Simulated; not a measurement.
# C₃H₁₀O₃: energies up the ladder

An exercise on one series of results from a longer session: the logs are not shown, and one member is left open.

Program: an electronic-structure code. Level of theory: the levels named in each step. These are calculated values, not measurements.

## Starting point

Bond lengths: C1–C2 1.526 Å, C2–O3 1.427 Å, C2–C4 1.539 Å, C4–O5 1.397 Å, C1–H7 1.089 Å, C1–H8 1.088 Å, C1–H9 1.086 Å, C2–H10 1.100 Å, O3–H11 0.963 Å, C4–H12 1.100 Å, C4–H13 1.093 Å, O5–H14 0.976 Å, O6–H15 0.971 Å, O6–H16 0.959 Å. Angles (14 of 21 angles, heavy atoms first): C1–C2–O3 110.5°, C1–C2–C4 111.6°, O3–C2–C4 107.5°, C2–C4–O5 113.7°, C1–C2–H10 109.9°, O3–C2–H10 109.2°, C4–C2–H10 108.2°, C2–C1–H7 110.5°, C2–C1–H8 109.9°, C2–C1–H9 110.2°, C2–O3–H11 108.6°, C2–C4–H12 108.0°, C2–C4–H13 108.9°, O5–C4–H12 111.6°.

Structure file:

```xyz
16

C    -0.2365    1.1624    2.1296
C    -0.2127    0.1869    0.9571
O     1.1254   -0.2184    0.6718
C    -0.7862    0.8245   -0.3213
O    -1.3153   -0.1030   -1.2215
O     1.0751   -1.4961   -1.7923
H     0.2213    0.7120    3.0095
H     0.3149    2.0640    1.8730
H    -1.2598    1.4314    2.3731
H    -0.8156   -0.7014    1.1977
H     1.5067   -0.6038    1.4679
H     0.0063    1.4309   -0.7841
H    -1.6145    1.4826   -0.0481
H    -0.6061   -0.7015   -1.5250
H     1.2737   -1.1193   -0.9192
H     1.6433   -1.0494   -2.4220
```

Set-up of the first run:

input.yaml reads:

```yaml
crystal:
  periodic: [false, false, false]
  atoms:
    - { symbol: C, position_ang: [-0.23652, 1.1624, 2.12963] }
    - { symbol: C, position_ang: [-0.2127, 0.18686, 0.95706] }
    - { symbol: O, position_ang: [1.12539, -0.21837, 0.6718] }
    - { symbol: C, position_ang: [-0.78618, 0.82452, -0.32127] }
    - { symbol: O, position_ang: [-1.31531, -0.10296, -1.22155] }
    - { symbol: O, position_ang: [1.07511, -1.49609, -1.79227] }
    - { symbol: H, position_ang: [0.22133, 0.71205, 3.0095] }
    - { symbol: H, position_ang: [0.31489, 2.06399, 1.87297] }
    - { symbol: H, position_ang: [-1.25982, 1.43136, 2.37307] }
    - { symbol: H, position_ang: [-0.81564, -0.70144, 1.1977] }
    - { symbol: H, position_ang: [1.50673, -0.60379, 1.46792] }
    - { symbol: H, position_ang: [0.00631, 1.4309, -0.78414] }
    - { symbol: H, position_ang: [-1.61449, 1.48256, -0.04808] }
    - { symbol: H, position_ang: [-0.6061, -0.70148, -1.52502] }
    - { symbol: H, position_ang: [1.2737, -1.11925, -0.91921] }
    - { symbol: H, position_ang: [1.64326, -1.04936, -2.42196] }
basis:
  gaussian: { orbitals: def2-SVP }
hamiltonian:
  xc: pbe
  dispersion: d4
relax:
  f_tol: 0.03
  max_steps: 200
```

Run with:

```bash
$ dft run input.yaml --threads 8 --pin off --max-ram 22528MiB --backend cpu --events-out ev --progress --plain --runs-dir out
```

Steps of the session up to this table: A rough first relaxation, PBE-D4/def2-SVP; Relaxation, PBE0-D4/def2-TZVP; Relaxation, PBE0-D4/def2-SVP; Frequencies, PBE0-D4/def2-SVP; Single point, PBE-D4/def2-TZVPP; Single point, r2SCAN-D4/def2-TZVPP; Single point, B3LYP-D4/def2-TZVPP; Single point, wB97M-V/def2-TZVPP; Single point, B2PLYP/def2-TZVPP; Single point, PBE0-D4/def2-TZVPP; Single point, LDA/def2-TZVPP; Single point, PBE0-D4/def2-SVP; Single point, PBE-D4/def2-SVP; The cation of multiplicity 2 at the same geometry, PBE0-D4/def2-TZVPP; The cation of multiplicity 2 at the same geometry, PBE-D4/def2-TZVPP; The cation of multiplicity 2 at the same geometry, r2SCAN-D4/def2-TZVPP; The cation of multiplicity 2 at the same geometry, B3LYP-D4/def2-TZVPP; The cation of multiplicity 2 at the same geometry, wB97M-V/def2-TZVPP; The cation of multiplicity 2 at the same geometry, B2PLYP/def2-TZVPP.

One of the session's tables, all rows but one given; the rest of the session is left out.

It belongs to the step «Vertical ionisation energy». 

```
               level  vertical ionisation energy (eV)  from B2PLYP/def2-TZVPP (eV)
  PBE0-D4/def2-TZVPP                            9.803                       -0.188
   PBE-D4/def2-TZVPP                            9.323                       -0.668
r2SCAN-D4/def2-TZVPP                                ?                            ?
 B3LYP-D4/def2-TZVPP                            9.855                       -0.137
  wB97M-V/def2-TZVPP                            9.982                       -0.009
   B2PLYP/def2-TZVPP                            9.991                       +0.000
```

**Question.** Estimate the row for r2SCAN-D4/def2-TZVPP.

The run gave: vertical ionisation energy (eV): 9.504; from B2PLYP/def2-TZVPP (eV): -0.487. In the column «vertical ionisation energy (eV)» it lies between PBE-D4/def2-TZVPP (9.323) and PBE0-D4/def2-TZVPP (9.803).

Run times: 19 timed runs behind this (inputs of 16 atoms) took 1.2 s to 2.3 min of wall time each (median 11 s), on 8 threads of Arm Neoverse N1. For example: PBE-D4/def2-SVP single point, 1.2 s; LDA/def2-TZVPP single point, 1.9 s; PBE0-D4/def2-TZVPP single point, 3.6 s; B2PLYP/def2-TZVPP single point, 8.4 s; PBE0-D4/def2-SVP relaxation, 20 s; PBE0-D4/def2-SVP vibrational analysis, 2.3 min. This isn't a like-for-like benchmark. The hosts were shared with other jobs. The program was a development build.
